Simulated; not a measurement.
Calculated with an electronic-structure code (gas phase, PBE0-D4/def2-TZVP geometries, no zero-point term in ΔE). CBS: MP2 limit from def2 TZ/QZ plus the TZ coupled-cluster correction, frozen cores. DFT in def2-TZVPP. No spin–orbit coupling; open shells (•) take unrestricted orbitals. Each species was taken in one conformer, which may not be the lowest.

Reaction (isomerisation): `[CH2]C1CO1`• → `C=CC[O]`•

| level | ΔE (kJ/mol) |
| --- | --- |
| revPBE-D4 | -2.7 |
| revPBE | -4.1 |
| r2SCANh | -0.7 |
| MP2/def2-SVP | 12.3 |
| MP2/def2-TZVPP | 21.5 |
| MP2/def2-QZVPP | 23.6 |
| MP2/CBS(def2) | 24.9 |
| CCSD/CBS(def2) | -9.5 |

What does CCSD(T)/CBS give? (An estimate is asked.)

Computed: -5.7 kJ/mol. The listed levels differ from it by 3.0, 1.6, 5.0, 18.0, 27.2, 29.3, 30.6, -3.8 kJ/mol.

Largest T1 diagnostic among the species: 0.020.

From r2SCAN to r2SCAN0 (25 % exact exchange), in def2-TZVPP and without D4, ΔE moves by −3.3 kJ/mol. In def2-TZVPP, CCSD(T) changes the Hartree–Fock value by +51.1 kJ/mol (the triples alone add +3.8 kJ/mol) and MP2 changes it by +81.6 kJ/mol.

CCSD(T)/CBS has its own doubt, a few kJ/mol and more with outer-core shells, so smaller differences from it don't rank the levels.

Wall-clock times of runs on species here (9 atoms): revPBE-D4/def2-TZVPP single point (2 runs), 0.75 to 4.1 s each; CCSD(T)/def2-TZVPP single point (2 runs), 45 s to 3 min each. They ran on 4 threads of AMD EPYC 9R45 (where recorded). Some hosts were shared, and the program was a development build.
